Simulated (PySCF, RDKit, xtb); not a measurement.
**Which structure has the formula CH4B−?**

Task: start from the formula CH4B− (charge -1), draw up candidate structures, narrow them down in stages, and characterise the one that lies lowest at 298.15 K.

Plan: many cheap relaxations first (GFN2-xTB), then density-functional screening, relaxation at PBE0-D4/def2-SVPD, vibrations and a final energy. The numbers are computed, not measured.

1 further run of the same task is left out (set aside as unsound or not needed).

## 1. Possible bonding patterns

A program enumerates the bonding patterns with one Lewis structure each (two rings at most, one unusual centre or charged pair), with their diastereomers. O–O, O–halogen and N–halogen bonds and N–N–N chains are not drawn. That gives 3 candidates.

```
label      SMILES     spin
 c173  [BH3-][CH]  triplet
 c191    [BH2-]=C  singlet
 c598  [BH3-][CH]  singlet
```

Candidates are built by distance geometry, with a force field where one applies, in up to four conformers (letters a to d). 6 starts with atoms placed at random are added, to find patterns that the rules miss.

## 2. First filter: tight binding

All 10 starts are relaxed the same way. One of them, c818 (atoms placed at random), in full:

File start.xyz:

```xyz
6
c818
C     -1.549170    -0.763180    -0.707520
B      0.108670     0.403660    -0.833000
H      0.563490    -0.122820     0.557820
H      0.017050    -1.034650    -0.272180
H      0.979000    -0.851010    -1.321230
H      1.157640     0.625540    -1.749880
```

Run with:

```bash
$ xtb start.xyz --gfn 2 --opt --chrg -1
```

Standard output, shortened:

```text
* xtb version 6.7.1
[...]
          :  # basis functions                  12          :
[...]
          :  # electrons                        12          :
[...]
          :  Hamiltonian                  GFN2-xTB          :
[...]
          :  net charge                         -1          :
          :  unpaired electrons                  0          :
[...]
   *** convergence criteria satisfied after 18 iterations ***
[...]
   *** GEOMETRY OPTIMIZATION CONVERGED AFTER 29 ITERATIONS ***
[...]
   *** convergence criteria satisfied after 3 iterations ***
[...]
         ::                     SUMMARY                     ::
         :::::::::::::::::::::::::::::::::::::::::::::::::::::
         :: total energy              -5.530932582065 Eh    ::
         :: gradient norm              0.000374020939 Eh/a0 ::
         :: HOMO-LUMO gap              5.126013329322 eV    ::
         ::.................................................::
         :: SCC energy                -5.609879808100 Eh    ::
         :: -> isotropic ES            0.169457912665 Eh    ::
         :: -> anisotropic ES          0.018357094638 Eh    ::
         :: -> anisotropic XC          0.002479035475 Eh    ::
         :: -> dispersion             -0.003315209950 Eh    ::
         :: repulsion energy           0.078947226035 Eh    ::
         :: add. restraining           0.000000000000 Eh    ::
         :: total charge              -1.000000000000 e     ::
         :::::::::::::::::::::::::::::::::::::::::::::::::::::
[...]
         6        2.0000           -0.0571370              -1.5548 (HOMO)
         7                          0.1312405               3.5712 (LUMO)
[...]
          | TOTAL ENERGY               -5.530932582065 Eh   |
          | GRADIENT NORM               0.000374020939 Eh/α |
          | HOMO-LUMO GAP               5.126013329322 eV   |
           -------------------------------------------------
[...]
```

## 3. What the search left

10 of the 10 relaxations converged; the search merged 8 into others by its test of bonds and energy. 2 distinct structures remain:

```
label             start  SMILES after     spin  energy (kcal/mol)
c191a  drawn and random      [BH2-]=C  singlet                0.0
c173a             drawn    [BH3-][CH]  triplet               82.9
```

GFN2-xTB has no spin polarisation, so it can't rank spin states and is rough for open shells.

## 4. Single points on the low minima

A choice of the minima (the low ones first, few conformers of a pattern, up to a cap) and the lowest that fell apart get a single point at r2SCAN-D4/def2-SVPD on the tight-binding geometry, and one at HF/STO-3G for comparison. Some singlets are also tried as triplets at the same geometry (label ending in t). The first, c191a:

File geometry.xyz:

```xyz
6

C     -0.061825     0.198919    -1.026912
B     -0.992193     1.262667    -1.268536
H     -1.774353     1.258733    -2.210195
H     -1.071031     2.250937    -0.550576
H      0.654712     0.166468    -0.194052
H      0.038447    -0.702590    -1.647896
```

File job.py:

```python
from pyscf import gto, dft

system = gto.M(
    atom='geometry.xyz',
    basis='def2-svpd',
    verbose=3,
    max_memory=3720,
    charge=-1,
)

mf = dft.RKS(system)
mf.xc = 'r2scan'
mf = mf.density_fit(auxbasis='def2-universal-jkfit')
mf.disp = 'd4'
mf.grids.level = 3
mf.conv_tol = 1e-09
mf.max_cycle = 100
mf.kernel()
if not mf.converged:
    mf = mf.newton().run(mf.mo_coeff, mf.mo_occ)

energy = mf.e_tot
print('E(%s) = %.9f' % ('R2SCAN', energy))
```

Run with:

```bash
$ OMP_NUM_THREADS=2 python job.py
```

Standard output:

```text
converged SCF energy = -65.2462082654995
E(R2SCAN) = -65.246208265
```

It took 3.6 s on 2 threads of Intel Xeon 6975P-C (Granite Rapids), shared host; peak memory 0.34 GiB.

Relative energies in kcal/mol, each column from its lowest structure that stays in one piece:

```
 label      SMILES     spin  GFN2-xTB  HF/STO-3G  r2SCAN-D4/def2-SVPD
 c191a    [BH2-]=C  singlet       0.0        0.0                  0.0
 c173a  [BH3-][CH]  triplet      82.9       23.3                 57.8
c191at    [BH2-]=C  triplet         –          –                 81.5
```

## 5. Third filter: density-functional geometries

3 candidates are relaxed at PBE0-D4/def2-SVPD (chosen among the lowest in one piece, with other spins of them). The first, c191a:

File run.py:

```python
from pyscf import gto, dft
from pyscf.geomopt.geometric_solver import kernel as optimise

mol = gto.M(
    atom='''
C   -0.061825   0.198919  -1.026912
B   -0.992193   1.262667  -1.268536
H   -1.774353   1.258733  -2.210195
H   -1.071031   2.250937  -0.550576
H    0.654712   0.166468  -0.194052
H    0.038447  -0.702590  -1.647896
''',
    max_memory=3720,
    charge=-1,
    verbose=3,
    spin=0,
    basis='def2-svpd',
)

calc0 = dft.RKS(mol)
calc0.xc = 'pbe0'
calc0 = calc0.density_fit(auxbasis='def2-universal-jkfit')
calc0.grids.level = 3
calc0.max_cycle = 100
calc0.disp = 'd4'
calc0.conv_tol = 1e-09
converged, mol_eq = optimise(calc0, maxsteps=120, convergence_set='GAU_TIGHT')
print('converged:', converged)
print(mol_eq.tostring())

calc0.reset(mol_eq)
mol = mol_eq
calc0.kernel()
if not calc0.converged:
    calc0 = calc0.newton().run(calc0.mo_coeff, calc0.mo_occ)
etot = calc0.e_tot
print('Final energy', etot)
```

Run with:

```bash
$ OMP_NUM_THREADS=2 python run.py
```

Standard output:

```text
#|     Arguments passed to driver run_optimizer():      |#
convergence_set           GAU_TIGHT
maxiter                   120
----------------------------------------------------------
Custom engine selected.
Bonds will be generated from interatomic distances less than 1.20 times sum of covalent radii
18 internal coordinates being used (instead of 18 Cartesians)
Internal coordinate system (atoms numbered from 1):
Distance 1-2
Distance 1-5
Distance 1-6
Distance 2-3
Distance 2-4
Angle 2-1-6
Angle 5-1-6
Angle 1-2-4
Angle 3-2-4
Out-of-Plane 1-2-5-6
Out-of-Plane 2-1-3-4
Dihedral 5-1-2-3
Dihedral 5-1-2-4
Dihedral 6-1-2-3
Dihedral 6-1-2-4
Translation-X 1-6
Translation-Y 1-6
Translation-Z 1-6
Rotation-A 1-6
Rotation-B 1-6
Rotation-C 1-6
> ===== Optimization Info: ====
> Job type: Energy minimization
> Maximum number of optimization cycles: 120
> Initial / maximum trust radius (Angstrom): 0.100 / 0.300
> Convergence Criteria:
> Will converge when all 5 criteria are reached:
>  |Delta-E| < 1.00e-06
>  RMS-Grad  < 1.00e-05
>  Max-Grad  < 1.50e-05
>  RMS-Disp  < 4.00e-05
>  Max-Disp  < 6.00e-05
> === End Optimization Info ===

Geometry optimization cycle 1
Cartesian coordinates (Angstrom)
 Atom        New coordinates             dX        dY        dZ
   C  -0.061825   0.198919  -1.026912    0.000000 -0.000000  0.000000
   B  -0.992193   1.262667  -1.268536    0.000000  0.000000  0.000000
   H  -1.774353   1.258733  -2.210195    0.000000  0.000000  0.000000
   H  -1.071031   2.250937  -0.550576    0.000000  0.000000  0.000000
   H   0.654712   0.166468  -0.194052    0.000000  0.000000  0.000000
   H   0.038447  -0.702590  -1.647896    0.000000  0.000000  0.000000

WARN: Mole.unit (angstrom) is changed to Bohr

converged SCF energy = -65.2057165646717
--------------- DFRKS_Scanner gradients ---------------
         x                y                z
0 C    -0.0120792600     0.0138301568    -0.0030683192
1 B     0.0081002697    -0.0092402697     0.0021151047
2 H     0.0033829690     0.0007763989     0.0046930360
3 H    -0.0002521937    -0.0043701948    -0.0038978010
4 H    -0.0008665950    -0.0022878838    -0.0029241994
5 H     0.0017048042     0.0012780034     0.0030943615
----------------------------------------------
cycle 1: E = -65.2057165647  dE = -65.2057  norm(grad) = 0.0244774
Step    0 : Gradient = 9.993e-03/1.862e-02 (rms/max) Energy = -65.2057165647
Hessian Eigenvalues: 2.30000e-02 2.80480e-02 2.82077e-02 ... 3.37630e-01 3.37761e-01 4.04607e-01

Geometry optimization cycle 2
Cartesian coordinates (Angstrom)
 Atom        New coordinates             dX        dY        dZ
   C  -0.053641   0.183780  -1.030283    0.008184 -0.015139 -0.003371
   B  -0.995518   1.268865  -1.267705   -0.003325  0.006198  0.000831
   H  -1.783753   1.258630  -2.221546   -0.009400 -0.000103 -0.011351
   H  -1.069225   2.264808  -0.537037    0.001806  0.013871  0.013539
   H   0.654883   0.178633  -0.184431    0.000171  0.012165  0.009621
   H   0.041647  -0.718707  -1.657938    0.003200 -0.016117 -0.010042
converged SCF energy = -65.2063267628576
--------------- DFRKS_Scanner gradients ---------------
         x                y                z
0 C    -0.0013798628    -0.0002168310    -0.0018036213
1 B     0.0004520644     0.0011141492     0.0014493157
2 H     0.0002693084    -0.0001068871     0.0002355220
3 H    -0.0005035644     0.0003248745    -0.0003367688
4 H     0.0001483220     0.0001905792     0.0003419076
5 H     0.0010033575    -0.0013224752     0.0001230209
----------------------------------------------
cycle 2: E = -65.2063267629  dE = -0.000610198  norm(grad) = 0.00350831
Step    1 : Displace = 1.615e-02/1.945e-02 (rms/max) Trust = 1.000e-01 (=) Grad = 1.432e-03/2.281e-03 (rms/max) E (change) = -65.2063267629 (-6.102e-04) Quality = 0.945
Hessian Eigenvalues: 2.30000e-02 2.80479e-02 2.82077e-02 ... 3.37270e-01 3.41791e-01 4.25837e-01

Geometry optimization cycle 3
Cartesian coordinates (Angstrom)
 Atom        New coordinates             dX        dY        dZ
   C  -0.050298   0.187232  -1.024086    0.003344  0.003452  0.006197
   B  -0.997140   1.266484  -1.271801   -0.001622 -0.002381 -0.004097
   H  -1.788026   1.260028  -2.225560   -0.004273  0.001398 -0.004013
   H  -1.068658   2.261729  -0.538920    0.000568 -0.003079 -0.001883
   H   0.662046   0.172074  -0.181928    0.007163 -0.006559  0.002504
   H   0.037140  -0.710470  -1.657267   -0.004507  0.008236  0.000671
converged SCF energy = -65.2063534530189
--------------- DFRKS_Scanner gradients ---------------
         x                y                z
0 C    -0.0000428261     0.0000695148     0.0000235679
1 B    -0.0003304247     0.0000094382    -0.0003913231
2 H    -0.0005755588     0.0005088536    -0.0002724713
3 H    -0.0000495534     0.0000370149    -0.0000297964
4 H     0.0006567244    -0.0006539316     0.0002608839
5 H     0.0003329790     0.0000144257     0.0004221057
----------------------------------------------
cycle 3: E = -65.206353453  dE = -2.66902e-05  norm(grad) = 0.001468
Step    2 : Displace = 7.359e-03/1.011e-02 (rms/max) Trust = 1.414e-01 (+) Grad = 5.993e-04/9.628e-04 (rms/max) E (change) = -65.2063534530 (-2.669e-05) Quality = 0.652
Hessian Eigenvalues: 2.30000e-02 2.80474e-02 2.82077e-02 ... 3.35873e-01 3.76852e-01 4.11689e-01

Geometry optimization cycle 4
Cartesian coordinates (Angstrom)
 Atom        New coordinates             dX        dY        dZ
   C  -0.050815   0.187683  -1.024906   -0.000517  0.000451 -0.000820
   B  -0.995812   1.267400  -1.269637    0.001328  0.000916  0.002164
   H  -1.783190   1.253560  -2.225115    0.004836 -0.006468  0.000444
   H  -1.068129   2.262897  -0.537360    0.000528  0.001168  0.001560
   H   0.660108   0.174836  -0.182641   -0.001938  0.002761 -0.000714
   H   0.033450  -0.708386  -1.660637   -0.003690  0.002085 -0.003370
converged SCF energy = -65.2063666129536
--------------- DFRKS_Scanner gradients ---------------
         x                y                z
0 C    -0.0002871901     0.0001402434    -0.0002166496
1 B     0.0001909789    -0.0001282933     0.0001242840
2 H    -0.0000910379    -0.0000289481    -0.0001345339
3 H    -0.0000010229     0.0000666955     0.0000521025
4 H     0.0000896404    -0.0001321140     0.0000116597
5 H     0.0000895328     0.0000672241     0.0001754350
----------------------------------------------
cycle 4: E = -65.206366613  dE = -1.31599e-05  norm(grad) = 0.000566383
Step    3 : Displace = 4.448e-03/8.144e-03 (rms/max) Trust = 1.414e-01 (=) Grad = 2.312e-04/3.861e-04 (rms/max) E (change) = -65.2063666130 (-1.316e-05) Quality = 1.044
Hessian Eigenvalues: 2.30000e-02 2.80472e-02 2.82077e-02 ... 3.36466e-01 3.58119e-01 4.33305e-01

Geometry optimization cycle 5
Cartesian coordinates (Angstrom)
 Atom        New coordinates             dX        dY        dZ
   C  -0.050420   0.187550  -1.025180    0.000395 -0.000133 -0.000274
   B  -0.995735   1.267177  -1.269952    0.000077 -0.000223 -0.000315
   H  -1.783278   1.254119  -2.224802   -0.000088  0.000559  0.000314
   H  -1.067692   2.262254  -0.537406    0.000437 -0.000642 -0.000046
   H   0.659785   0.176458  -0.182481   -0.000323  0.001623  0.000160
   H   0.033596  -0.708494  -1.661339    0.000146 -0.000109 -0.000702
converged SCF energy = -65.2063670529023
--------------- DFRKS_Scanner gradients ---------------
         x                y                z
0 C    -0.0000533371     0.0000333319    -0.0000259810
1 B     0.0000558948    -0.0000453504     0.0000314795
2 H    -0.0000145761     0.0000101552    -0.0000107971
3 H     0.0000075543    -0.0000091297    -0.0000001406
4 H    -0.0000107442     0.0000169148     0.0000144745
5 H     0.0000061139    -0.0000211781     0.0000033252
----------------------------------------------
cycle 5: E = -65.2063670529  dE = -4.39949e-07  norm(grad) = 0.000111729
Step    4 : Displace = 8.290e-04/1.506e-03 (rms/max) Trust = 2.000e-01 (+) Grad = 4.561e-05/7.856e-05 (rms/max) E (change) = -65.2063670529 (-4.399e-07) Quality = 0.890
Hessian Eigenvalues: 2.30000e-02 2.80465e-02 2.82076e-02 ... 3.36677e-01 3.60619e-01 4.24572e-01

Geometry optimization cycle 6
Cartesian coordinates (Angstrom)
 Atom        New coordinates             dX        dY        dZ
   C  -0.050163   0.187873  -1.025202    0.000257  0.000324 -0.000021
   B  -0.995717   1.267432  -1.269933    0.000018  0.000255  0.000019
   H  -1.783059   1.253792  -2.224849    0.000219 -0.000328 -0.000047
   H  -1.068002   2.262601  -0.537533   -0.000310  0.000347 -0.000127
   H   0.660284   0.176325  -0.182744    0.000499 -0.000134 -0.000262
   H   0.033520  -0.707940  -1.661724   -0.000076  0.000555 -0.000385
converged SCF energy = -65.2063670871584
--------------- DFRKS_Scanner gradients ---------------
         x                y                z
0 C     0.0000065951    -0.0000072526     0.0000121034
1 B    -0.0000139368     0.0000110320    -0.0000056243
2 H     0.0000072307    -0.0000063109     0.0000017775
3 H     0.0000065168    -0.0000027812     0.0000038322
4 H    -0.0000097477    -0.0000021103     0.0000001526
5 H    -0.0000057157    -0.0000078945     0.0000002130
----------------------------------------------
cycle 6: E = -65.2063670872  dE = -3.42561e-08  norm(grad) = 3.07384e-05
Step    5 : Displace = 3.852e-04/4.872e-04 (rms/max) Trust = 2.828e-01 (+) Grad = 1.255e-05/1.864e-05 (rms/max) E (change) = -65.2063670872 (-3.426e-08) Quality = 0.745
Hessian Eigenvalues: 2.30000e-02 2.80432e-02 2.82075e-02 ... 3.41298e-01 3.58742e-01 4.36892e-01

Geometry optimization cycle 7
Cartesian coordinates (Angstrom)
 Atom        New coordinates             dX        dY        dZ
   C  -0.049894   0.188193  -1.025430    0.000269  0.000320 -0.000228
   B  -0.995672   1.267605  -1.270030    0.000045  0.000174 -0.000097
   H  -1.783074   1.253845  -2.224881   -0.000015  0.000053 -0.000032
   H  -1.068147   2.262761  -0.537632   -0.000144  0.000160 -0.000099
   H   0.660678   0.176603  -0.183073    0.000394  0.000278 -0.000329
   H   0.033801  -0.707525  -1.662077    0.000281  0.000415 -0.000353
converged SCF energy = -65.2063670901072
--------------- DFRKS_Scanner gradients ---------------
         x                y                z
0 C     0.0000129681    -0.0000118979     0.0000150005
1 B    -0.0000251286     0.0000182111    -0.0000127588
2 H     0.0000110604    -0.0000042326     0.0000081229
3 H     0.0000033270    -0.0000043595    -0.0000012398
4 H    -0.0000028520    -0.0000069506     0.0000047303
5 H    -0.0000084034    -0.0000061971    -0.0000013171
----------------------------------------------
cycle 7: E = -65.2063670901  dE = -2.94887e-09  norm(grad) = 4.56951e-05
Step    6 : Displace = 8.033e-05/1.221e-04 (rms/max) Trust = 2.828e-01 (=) Grad = 1.865e-05/3.355e-05 (rms/max) E (change) = -65.2063670901 (-2.949e-09) Quality = 0.237
Hessian Eigenvalues: 2.76017e-03 2.30000e-02 2.80577e-02 ... 3.45744e-01 3.66526e-01 5.81312e-01

Geometry optimization cycle 8
Cartesian coordinates (Angstrom)
 Atom        New coordinates             dX        dY        dZ
   C  -0.049564   0.188590  -1.025769    0.000330  0.000397 -0.000339
   B  -0.995608   1.267805  -1.270174    0.000064  0.000200 -0.000144
   H  -1.783151   1.253990  -2.224933   -0.000077  0.000145 -0.000052
   H  -1.068275   2.262925  -0.537728   -0.000128  0.000164 -0.000097
   H   0.661131   0.177050  -0.183512    0.000452  0.000447 -0.000439
   H   0.034242  -0.707041  -1.662498    0.000441  0.000484 -0.000421
converged SCF energy = -65.2063670966756
--------------- DFRKS_Scanner gradients ---------------
         x                y                z
0 C     0.0000103059    -0.0000153842     0.0000102680
1 B    -0.0000114211     0.0000035676    -0.0000087418
2 H     0.0000036282     0.0000005243     0.0000030875
3 H    -0.0000009117     0.0000017690    -0.0000013135
4 H    -0.0000021979    -0.0000102513     0.0000024404
5 H    -0.0000083980     0.0000041997     0.0000068935
----------------------------------------------
cycle 8: E = -65.2063670967  dE = -6.56834e-09  norm(grad) = 3.07916e-05
Step    7 : Displace = 3.904e-05/6.205e-05 (rms/max) Trust = 4.017e-05 (-) Grad = 1.257e-05/2.117e-05 (rms/max) E (change) = -65.2063670967 (-6.568e-09) Quality = 0.223
Poor-quality step dominated by net translation/rotation detected; will project out net forces and torques past this point.
Hessian Eigenvalues: 8.74569e-04 2.30000e-02 2.80921e-02 ... 3.54763e-01 4.48765e-01 5.83473e-01

Geometry optimization cycle 9
Cartesian coordinates (Angstrom)
 Atom        New coordinates             dX        dY        dZ
   C  -0.049544   0.188619  -1.025812    0.000020  0.000028 -0.000043
   B  -0.995600   1.267815  -1.270190    0.000007  0.000010 -0.000016
   H  -1.783168   1.254017  -2.224936   -0.000016  0.000028 -0.000003
   H  -1.068263   2.262920  -0.537725    0.000012 -0.000005  0.000003
   H   0.661145   0.177125  -0.183546    0.000014  0.000076 -0.000034
   H   0.034295  -0.707021  -1.662531    0.000053  0.000020 -0.000033
converged SCF energy = -65.2063670981663
--------------- DFRKS_Scanner gradients ---------------
         x                y                z
0 C     0.0000059028    -0.0000116382     0.0000079294
1 B    -0.0000084640     0.0000030581    -0.0000055963
2 H     0.0000026652     0.0000005383     0.0000019074
3 H    -0.0000004863     0.0000011620    -0.0000013427
4 H    -0.0000009620    -0.0000080853     0.0000058138
5 H    -0.0000076497    -0.0000006248     0.0000039264
----------------------------------------------
cycle 9: E = -65.2063670982  dE = -1.49072e-09  norm(grad) = 2.31153e-05
Step    8 : Displace = 2.526e-05/4.007e-05 (rms/max) Trust = 1.952e-05 (-) Grad = 9.609e-06/1.565e-05 (rms/max) E (change) = -65.2063670982 (-1.491e-09) Quality = 0.408
Hessian Eigenvalues: 3.67710e-03 2.30000e-02 2.71902e-02 ... 3.33720e-01 3.68458e-01 4.93031e-01

Geometry optimization cycle 10
Cartesian coordinates (Angstrom)
 Atom        New coordinates             dX        dY        dZ
   C  -0.049552   0.188614  -1.025821   -0.000007 -0.000005 -0.000009
   B  -0.995597   1.267809  -1.270191    0.000004 -0.000006 -0.000001
   H  -1.783172   1.254024  -2.224934   -0.000004  0.000006  0.000002
   H  -1.068247   2.262906  -0.537716    0.000016 -0.000014  0.000009
   H   0.661125   0.177152  -0.183546   -0.000020  0.000026  0.000000
   H   0.034304  -0.707035  -1.662530    0.000009 -0.000014  0.000002
converged SCF energy = -65.2063670989642
--------------- DFRKS_Scanner gradients ---------------
         x                y                z
0 C     0.0000004166    -0.0000057940     0.0000067044
1 B     0.0000005107    -0.0000043007    -0.0000015476
2 H     0.0000019982     0.0000005147     0.0000012613
3 H    -0.0000005795     0.0000009795    -0.0000014332
4 H    -0.0000039049    -0.0000060213     0.0000038696
5 H    -0.0000074372    -0.0000009688     0.0000037795
----------------------------------------------
cycle 10: E = -65.206367099  dE = -7.97911e-10  norm(grad) = 1.56862e-05
Step    9 : Displace = 1.888e-05/3.338e-05 (rms/max) Trust = 1.952e-05 (=) Grad = 6.448e-06/1.013e-05 (rms/max) E (change) = -65.2063670990 (-7.979e-10) Quality = 0.957
Hessian Eigenvalues: 3.67710e-03 2.30000e-02 2.71902e-02 ... 3.33720e-01 3.68458e-01 4.93031e-01
Converged! =D

converged: True
C          -0.04955192        0.18861392       -1.02582060
B          -0.99559661        1.26780950       -1.27019095
H          -1.78317205        1.25402389       -2.22493380
H          -1.06824730        2.26290613       -0.53771590
H           0.66112508        0.17715160       -0.18354578
H           0.03430435       -0.70703517       -1.66252971
converged SCF energy = -65.206367098962
Final energy -65.20636709896198
```

Wall time 17 s (2 threads of Intel Xeon 6975P-C (Granite Rapids), shared host); peak memory 0.72 GiB.

Energy change by step (eV): 0.0000, -0.0166, -0.0173, -0.0177, -0.0177, -0.0177, -0.0177, -0.0177, -0.0177, -0.0177.

After the run. Bond lengths: C1–B2 1.456 Å, B2–H3 1.238 Å, B2–H4 1.238 Å, C1–H5 1.102 Å, C1–H6 1.102 Å. Angles: C1–B2–H3 122.3°, C1–B2–H4 122.3°, B2–C1–H5 123.7°, B2–C1–H6 123.7°, H3–B2–H4 115.3°, H5–C1–H6 112.6°.

[end of part 1 of 3]
